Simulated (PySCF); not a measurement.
1-fluoropropane, C₃H₇F.
Z-matrix (Å and degrees, PBE0-D3(BJ)/def2-SVP geometry), rows numbered from 1:
```
C 
C   1  1.5197
C   2  1.5112  1  112.55
F   3  1.3729  2  110.59  1  -179.74
H   1  1.1020  2  111.60  3   -59.60
H   1  1.0996  2  111.20  3  -179.54
H   1  1.1020  2  111.54  3    60.59
H   2  1.1027  1  110.53  3   121.31
H   2  1.1026  1  110.47  3  -121.19
H   3  1.1053  2  110.76  1    59.98
H   3  1.1052  2  110.76  1   -59.51
```

Method used: MP2 and CCSD/aug-cc-pVDZ in PySCF, restricted Hartree–Fock reference, 4 core orbitals frozen, non-relativistic, gas phase, PBE0-D3(BJ)/def2-SVP geometry.

E(HF) = -217.14167 Eh.

Task: How large is the problem?

Result: 155 basis functions and 34 electrons; 4 orbitals frozen, which leaves o = 13 correlated occupied and v = 138 virtual orbitals. That is o·v = 1794 singles and o·v(o·v + 1)/2 = 1610115 distinct closed-shell doubles amplitudes before symmetry; the costliest CCSD step grows as o²v⁴ = 6.1 × 10^10.

Task: What are the MP2 and CCSD correlation energies?

Result: MP2 -0.6539 Eh and CCSD -0.7004 Eh, which gives totals of -217.79553 and -217.84208 Eh. That is 0.733 eV for each correlated electron at CCSD (1839 kJ/mol in all, 0.322 % of the total energy); MP2 gives 93.4 % of the CCSD value.

Task: What is the T1 diagnostic?

Result: 0.0103, below the customary warning level of 0.02. It is the norm of the spatial-orbital singles amplitudes over the root of the number of correlated electrons, so the norm is 0.053.

Task: How does correlation change the dipole moment?

Result: HF gives 2.10 D and CCSD (unrelaxed density) 1.90 D, a change of -0.20 D.

No triples correction and no basis-set extrapolation were made.

The job also held the EOM ionisation roots. The run took 4.3 min on an Arm Neoverse V1 with one thread, shared host with 32 logical CPUs at a one-minute load of 8.0, and the process peaked at 2.9 GiB of memory.

One conformer stands for the species.
